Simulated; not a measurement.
# Nudged elastic band run: BH$_{6}$P

Input file:

```yaml
crystal:
  periodic: [false, false, false]
  atoms:
    - { symbol: B, position_ang: [-0.029825, 0.800048, -0.146196] }
    - { symbol: H, position_ang: [-0.05303, 1.255996, 0.950988] }
    - { symbol: H, position_ang: [1.009039, 0.634869, -0.699161] }
    - { symbol: H, position_ang: [-1.04578, 0.512148, -0.691485] }
    - { symbol: P, position_ang: [0.22782, -3.39604, 1.198959] }
    - { symbol: H, position_ang: [-0.551674, -3.097276, 0.071311] }
    - { symbol: H, position_ang: [1.430028, -2.912189, 0.661541] }
    - { symbol: H, position_ang: [-0.089578, -2.219956, 1.896342] }
basis:
  gaussian: { orbitals: "6-31G*" }
hamiltonian:
  xc: hf
neb:
  order_check: false
  images: 5
  f_tol: 0.05
  max_iterations: 60
  optimiser: lbfgs
  climbing: true
  final_atoms:
    - { symbol: B, position_ang: [0.19669914, -0.85937403, -0.51084296] }
    - { symbol: H, position_ang: [-0.45892473, 1.36928859, 2.78051001] }
    - { symbol: H, position_ang: [1.15607173, -0.16053506, -0.5240506] }
    - { symbol: H, position_ang: [-0.86066736, -0.41734409, -0.81998873] }
    - { symbol: P, position_ang: [0.31755059, -2.62324659, 0.1925728] }
    - { symbol: H, position_ang: [-0.55567512, -3.34775159, -0.62522501] }
    - { symbol: H, position_ang: [1.53619428, -3.0817916, -0.31817015] }
    - { symbol: H, position_ang: [-0.43424854, 0.69835436, 3.06749364] }
  initial_path:
    images:
      - { positions_ang: [[-0.029825, 0.800048, -0.146196], [-0.05303, 1.255996, 0.950988], [1.009039, 0.634869, -0.699161], [-1.04578, 0.512148, -0.691485], [0.22782, -3.39604, 1.198959], [-0.551674, -3.097276, 0.071311], [1.430028, -2.912189, 0.661541], [-0.089578, -2.219956, 1.896342]] }
      - { positions_ang: [[-0.02002407, 0.53492856, -0.09329079], [-0.03934412, 0.83238604, 1.15144285], [1.01752793, 0.42842166, -0.65765554], [-1.03932836, 0.34441159, -0.65771901], [0.18309499, -2.9636503, 1.02714925], [-0.58959134, -3.03560865, -0.01874971], [1.43491138, -2.7868184, 0.66930068], [-0.05024641, -1.77647049, 1.82182128]] }
      - { positions_ang: [[-0.01022314, 0.26980912, -0.04038559], [-0.02565824, 0.40877608, 1.35189769], [1.02601686, 0.22197431, -0.61615009], [-1.03287672, 0.17667519, -0.62395302], [0.13836998, -2.53126061, 0.8553395], [-0.62750868, -2.97394131, -0.10881041], [1.43979475, -2.6614478, 0.67706036], [-0.01091481, -1.33298499, 1.74730056]] }
      - { positions_ang: [[-0.00042221, 0.00468968, 0.01251962], [-0.01197236, -0.01483388, 1.55235254], [1.03450579, 0.01552697, -0.57464463], [-1.02642508, 0.00893878, -0.59018703], [0.09364497, -2.09887091, 0.68352975], [-0.66542602, -2.91227396, -0.19887112], [1.44467813, -2.5360772, 0.68482004], [0.02841678, -0.88949948, 1.67277983]] }
      - { positions_ang: [[0.06528491, -0.28333156, -0.16193458], [-0.16095648, 0.44654028, 1.96173836], [1.07502777, -0.04316037, -0.55777995], [-0.97117251, -0.13315551, -0.6667876], [0.16828017, -2.2736628, 0.51987743], [-0.62884239, -3.05743317, -0.34098908], [1.47518351, -2.717982, 0.35048997], [-0.12580499, -0.36021487, 2.13768444]] }
      - { positions_ang: [[0.13099203, -0.57135279, -0.33638877], [-0.3099406, 0.90791444, 2.37112419], [1.11554975, -0.10184772, -0.54091528], [-0.91591993, -0.2752498, -0.74338816], [0.24291538, -2.4484547, 0.35622512], [-0.59225875, -3.20259238, -0.48310704], [1.50568889, -2.8998868, 0.01615991], [-0.28002677, 0.16906975, 2.60258904]] }
      - { positions_ang: [[0.19669914, -0.85937403, -0.51084296], [-0.45892473, 1.36928859, 2.78051001], [1.15607173, -0.16053506, -0.5240506], [-0.86066736, -0.41734409, -0.81998873], [0.31755059, -2.62324659, 0.1925728], [-0.55567512, -3.34775159, -0.62522501], [1.53619428, -3.0817916, -0.31817015], [-0.43424854, 0.69835436, 3.06749364]] }
```

Command:

```bash
$ dft run input.yaml --threads 1 --pin off --max-ram 2048MiB --backend cpu --events-out ev --progress --plain --runs-dir out
```

Output, in part (warnings, iteration lines, the closing report on the highest movable image, with atoms numbered from 0):

```
NEB end point (image 0): max|allowed force component| = 4.610e-3 eV/Å (the criterion of neb.relax_end_points is 1.000e-2)
NEB end point (image 6): max|allowed force component| = 4.191e-3 eV/Å (the criterion of neb.relax_end_points is 1.000e-2)
NEB iter   1: max|band force component| = 5.130e0 eV/Å  barrier→ = 4.2749 eV  barrier← = 4.0804 eV  Δτ_max = 0.0749 Å  (178 SCF iters)
NEB iter   2: max|band force component| = 3.494e0 eV/Å  barrier→ = 3.7575 eV  barrier← = 3.5630 eV  Δτ_max = 0.1301 Å  (122 SCF iters)
NEB iter   3: max|band force component| = 2.269e0 eV/Å  barrier→ = 3.1119 eV  barrier← = 2.9174 eV  Δτ_max = 0.1114 Å  (121 SCF iters)
NEB iter   4: max|band force component| = 1.816e0 eV/Å  barrier→ = 2.7880 eV  barrier← = 2.5935 eV  Δτ_max = 0.1051 Å  (119 SCF iters)
NEB iter   5: max|band force component| = 2.678e0 eV/Å  barrier→ = 2.3539 eV  barrier← = 2.1595 eV  Δτ_max = 0.0384 Å  (113 SCF iters)
NEB iter   6: max|band force component| = 2.098e0 eV/Å  barrier→ = 2.1776 eV  barrier← = 1.9832 eV  Δτ_max = 0.0934 Å  (117 SCF iters)
NEB iter   7: max|band force component| = 1.503e0 eV/Å  barrier→ = 1.8732 eV  barrier← = 1.6788 eV  Δτ_max = 0.0913 Å  (117 SCF iters)
NEB iter   8: max|band force component| = 2.628e0 eV/Å  barrier→ = 1.7037 eV  barrier← = 1.5093 eV  Δτ_max = 0.0377 Å  (118 SCF iters)
NEB iter   9: max|band force component| = 9.320e-1 eV/Å  barrier→ = 1.5968 eV  barrier← = 1.4024 eV  Δτ_max = 0.0349 Å  (117 SCF iters)
NEB iter  10: max|band force component| = 9.720e-1 eV/Å  barrier→ = 1.5140 eV  barrier← = 1.3196 eV  Δτ_max = 0.0148 Å  (122 SCF iters)
NEB iter  11: max|band force component| = 7.131e-1 eV/Å  barrier→ = 1.4788 eV  barrier← = 1.2843 eV  Δτ_max = 0.0976 Å  (104 SCF iters)
NEB iter  12: max|band force component| = 1.960e0 eV/Å  barrier→ = 1.3334 eV  barrier← = 1.1390 eV  Δτ_max = 0.0283 Å  (117 SCF iters)
NEB iter  13: max|band force component| = 7.811e-1 eV/Å  barrier→ = 1.2816 eV  barrier← = 1.0871 eV  CI = image 3  Δτ_max = 0.0125 Å  (112 SCF iters)
NEB iter  14: max|band force component| = 8.374e-1 eV/Å  barrier→ = 1.2985 eV  barrier← = 1.1040 eV  CI = image 3  Δτ_max = 0.0121 Å  (95 SCF iters)
NEB iter  15: max|band force component| = 8.558e-1 eV/Å  barrier→ = 1.3228 eV  barrier← = 1.1284 eV  CI = image 3  Δτ_max = 0.0129 Å  (95 SCF iters)
NEB iter  16: max|band force component| = 8.605e-1 eV/Å  barrier→ = 1.3526 eV  barrier← = 1.1582 eV  CI = image 3  Δτ_max = 0.0145 Å  (89 SCF iters)
NEB iter  17: max|band force component| = 8.559e-1 eV/Å  barrier→ = 1.3884 eV  barrier← = 1.1939 eV  CI = image 3  Δτ_max = 0.0162 Å  (89 SCF iters)
NEB iter  18: max|band force component| = 9.338e-1 eV/Å  barrier→ = 1.4306 eV  barrier← = 1.2361 eV  CI = image 3  Δτ_max = 0.0180 Å  (89 SCF iters)
NEB iter  19: max|band force component| = 1.071e0 eV/Å  barrier→ = 1.4796 eV  barrier← = 1.2851 eV  CI = image 3  Δτ_max = 0.0199 Å  (88 SCF iters)
NEB iter  20: max|band force component| = 1.212e0 eV/Å  barrier→ = 1.5350 eV  barrier← = 1.3405 eV  CI = image 3  Δτ_max = 0.0217 Å  (88 SCF iters)
NEB iter  21: max|band force component| = 1.347e0 eV/Å  barrier→ = 1.5956 eV  barrier← = 1.4011 eV  CI = image 3  Δτ_max = 0.0234 Å  (96 SCF iters)
NEB iter  22: max|band force component| = 1.463e0 eV/Å  barrier→ = 1.6589 eV  barrier← = 1.4645 eV  CI = image 3  Δτ_max = 0.0247 Å  (95 SCF iters)
NEB iter  23: max|band force component| = 1.544e0 eV/Å  barrier→ = 1.7212 eV  barrier← = 1.5268 eV  CI = image 3  Δτ_max = 0.0254 Å  (96 SCF iters)
NEB iter  24: max|band force component| = 1.576e0 eV/Å  barrier→ = 1.7779 eV  barrier← = 1.5834 eV  CI = image 3  Δτ_max = 0.0253 Å  (95 SCF iters)
NEB iter  25: max|band force component| = 1.549e0 eV/Å  barrier→ = 1.8243 eV  barrier← = 1.6298 eV  CI = image 3  Δτ_max = 0.2000 Å  (95 SCF iters)
NEB iter  26: max|band force component| = 1.168e0 eV/Å  barrier→ = 1.8073 eV  barrier← = 1.6128 eV  CI = image 3  Δτ_max = 0.2000 Å  (108 SCF iters)
NEB iter  27: max|band force component| = 1.560e0 eV/Å  barrier→ = 1.2415 eV  barrier← = 1.0471 eV  CI = image 3  Δτ_max = 0.0286 Å  (114 SCF iters)
NEB iter  28: max|band force component| = 1.399e0 eV/Å  barrier→ = 1.2070 eV  barrier← = 1.0125 eV  CI = image 3  Δτ_max = 0.2000 Å  (98 SCF iters)
NEB iter  29: max|band force component| = 2.379e0 eV/Å  barrier→ = 1.6270 eV  barrier← = 1.4325 eV  CI = image 3  Δτ_max = 0.0358 Å  (121 SCF iters)
NEB iter  30: max|band force component| = 1.663e0 eV/Å  barrier→ = 1.6371 eV  barrier← = 1.4426 eV  CI = image 3  Δτ_max = 0.1463 Å  (103 SCF iters)
NEB iter  31: max|band force component| = 1.850e0 eV/Å  barrier→ = 1.9156 eV  barrier← = 1.7211 eV  CI = image 3  Δτ_max = 0.0341 Å  (114 SCF iters)
NEB iter  32: max|band force component| = 7.451e-1 eV/Å  barrier→ = 1.8022 eV  barrier← = 1.6077 eV  CI = image 3  Δτ_max = 0.0402 Å  (102 SCF iters)
NEB iter  33: max|band force component| = 9.708e-1 eV/Å  barrier→ = 1.7412 eV  barrier← = 1.5467 eV  CI = image 3  Δτ_max = 0.0140 Å  (104 SCF iters)
NEB iter  34: max|band force component| = 3.746e-1 eV/Å  barrier→ = 1.7244 eV  barrier← = 1.5300 eV  CI = image 3  Δτ_max = 0.0237 Å  (95 SCF iters)
NEB iter  35: max|band force component| = 3.816e-1 eV/Å  barrier→ = 1.7179 eV  barrier← = 1.5235 eV  CI = image 3  Δτ_max = 0.0074 Å  (109 SCF iters)
NEB iter  36: max|band force component| = 2.496e-1 eV/Å  barrier→ = 1.7136 eV  barrier← = 1.5192 eV  CI = image 3  Δτ_max = 0.0187 Å  (87 SCF iters)
NEB iter  37: max|band force component| = 3.756e-1 eV/Å  barrier→ = 1.7157 eV  barrier← = 1.5213 eV  CI = image 3  Δτ_max = 0.0060 Å  (116 SCF iters)
NEB iter  38: max|band force component| = 1.430e-1 eV/Å  barrier→ = 1.7130 eV  barrier← = 1.5185 eV  CI = image 3  Δτ_max = 0.0068 Å  (86 SCF iters)
NEB iter  39: max|band force component| = 1.805e-1 eV/Å  barrier→ = 1.7125 eV  barrier← = 1.5180 eV  CI = image 3  Δτ_max = 0.0026 Å  (91 SCF iters)
NEB iter  40: max|band force component| = 1.193e-1 eV/Å  barrier→ = 1.7116 eV  barrier← = 1.5171 eV  CI = image 3  Δτ_max = 0.0105 Å  (79 SCF iters)
NEB iter  41: max|band force component| = 2.157e-1 eV/Å  barrier→ = 1.7110 eV  barrier← = 1.5165 eV  CI = image 3  Δτ_max = 0.0034 Å  (107 SCF iters)
NEB iter  42: max|band force component| = 9.054e-2 eV/Å  barrier→ = 1.7098 eV  barrier← = 1.5154 eV  CI = image 3  Δτ_max = 0.0047 Å  (85 SCF iters)
NEB iter  43: max|band force component| = 1.329e-1 eV/Å  barrier→ = 1.7096 eV  barrier← = 1.5151 eV  CI = image 3  Δτ_max = 0.0020 Å  (90 SCF iters)
NEB iter  44: max|band force component| = 8.294e-2 eV/Å  barrier→ = 1.7091 eV  barrier← = 1.5147 eV  CI = image 3  Δτ_max = 0.0080 Å  (77 SCF iters)
NEB iter  45: max|band force component| = 1.818e-1 eV/Å  barrier→ = 1.7090 eV  barrier← = 1.5146 eV  CI = image 3  Δτ_max = 0.0029 Å  (106 SCF iters)
NEB iter  46: max|band force component| = 7.422e-2 eV/Å  barrier→ = 1.7083 eV  barrier← = 1.5138 eV  CI = image 3  Δτ_max = 0.0039 Å  (83 SCF iters)
NEB iter  47: max|band force component| = 9.890e-2 eV/Å  barrier→ = 1.7081 eV  barrier← = 1.5136 eV  CI = image 3  Δτ_max = 0.0015 Å  (85 SCF iters)
NEB iter  48: max|band force component| = 7.100e-2 eV/Å  barrier→ = 1.7079 eV  barrier← = 1.5134 eV  CI = image 3  Δτ_max = 0.0074 Å  (76 SCF iters)
NEB iter  49: max|band force component| = 1.580e-1 eV/Å  barrier→ = 1.7079 eV  barrier← = 1.5134 eV  CI = image 3  Δτ_max = 0.0025 Å  (100 SCF iters)
NEB iter  50: max|band force component| = 6.469e-2 eV/Å  barrier→ = 1.7073 eV  barrier← = 1.5128 eV  CI = image 3  Δτ_max = 0.0033 Å  (78 SCF iters)
NEB iter  51: max|band force component| = 8.175e-2 eV/Å  barrier→ = 1.7072 eV  barrier← = 1.5128 eV  CI = image 3  Δτ_max = 0.0012 Å  (77 SCF iters)
NEB iter  52: max|band force component| = 6.147e-2 eV/Å  barrier→ = 1.7071 eV  barrier← = 1.5126 eV  CI = image 3  Δτ_max = 0.0070 Å  (76 SCF iters)
NEB iter  53: max|band force component| = 1.401e-1 eV/Å  barrier→ = 1.7071 eV  barrier← = 1.5126 eV  CI = image 3  Δτ_max = 0.0022 Å  (101 SCF iters)
NEB iter  54: max|band force component| = 5.546e-2 eV/Å  barrier→ = 1.7067 eV  barrier← = 1.5122 eV  CI = image 3  Δτ_max = 0.0028 Å  (76 SCF iters)
NEB iter  55: max|band force component| = 6.940e-2 eV/Å  barrier→ = 1.7066 eV  barrier← = 1.5121 eV  CI = image 3  Δτ_max = 0.0011 Å  (78 SCF iters)
NEB iter  56: max|band force component| = 5.302e-2 eV/Å  barrier→ = 1.7065 eV  barrier← = 1.5120 eV  CI = image 3  Δτ_max = 0.0065 Å  (71 SCF iters)
NEB iter  57: max|band force component| = 1.276e-1 eV/Å  barrier→ = 1.7065 eV  barrier← = 1.5121 eV  CI = image 3  Δτ_max = 0.0020 Å  (98 SCF iters)
NEB iter  58: max|band force component| = 4.807e-2 eV/Å  barrier→ = 1.7062 eV  barrier← = 1.5117 eV  CI = image 3  Δτ_max = 0.0000 Å  (204 SCF iters)
Total energy: -10034.88987536 eV, -368.7754010269 hartree
Atom 0 at     0.009760    -0.276416     0.199620 Å, force    -0.002863    -0.009293     0.002857 eV/Å
Atom 1 at    -0.003009     0.387332     1.274124 Å, force     0.007013     0.002006    -0.002100 eV/Å
Atom 2 at     1.043937    -0.064557    -0.335181 Å, force    -0.007320    -0.008812    -0.012049 eV/Å
Atom 3 at    -1.071206    -0.146083    -0.270594 Å, force    -0.010011    -0.008926     0.013101 eV/Å
Atom 4 at     0.026552    -2.366561     0.847433 Å, force    -0.020265     0.014793     0.028499 eV/Å
Atom 5 at    -0.499481    -2.697606    -0.400237 Å, force     0.008975     0.011622    -0.045550 eV/Å
Atom 6 at     1.370576    -2.570379     0.525244 Å, force     0.013854    -0.006327     0.013088 eV/Å
Atom 7 at     0.019871    -0.688128     1.401890 Å, force     0.010618     0.004937     0.002154 eV/Å
Dipole moment:     0.085625    -0.090217     0.090322 e Å
```

It converged. Neighbouring images differ by up to 1.5 eV, so the band resolves the path poorly. The order of the stationary point at the top wasn't checked. The orbitals stay closed-shell, which can raise the energy where a bond breaks towards radicals; this wasn't checked here.

Final band (atoms are numbered from 1 in the order of the input):

| image | path coordinate (Å) | energy (kcal/mol) | B1–H2 (Å) | P5–H8 (Å) | B1–P5 (Å) |
| --- | --- | --- | --- | --- | --- |
| 0 | 0.00 | 0.0 | 1.19 | 1.40 | 4.41 |
| 1 | 0.97 | 0.4 | 1.19 | 1.40 | 3.74 |
| 2 | 1.95 | 4.9 | 1.19 | 1.41 | 3.03 |
| 3 | 2.94 | 39.3 | 1.26 | 1.77 | 2.19 |
| 4 | 4.12 | 11.4 | 2.23 | 2.64 | 1.93 |
| 5 | 5.31 | 5.0 | 3.19 | 3.42 | 1.91 |
| 6 | 6.49 | 4.5 | 4.03 | 4.46 | 1.90 |

The run took 2.1 min on 1 thread of Arm Neoverse V1 (shared host), peak memory 0.089 GiB.
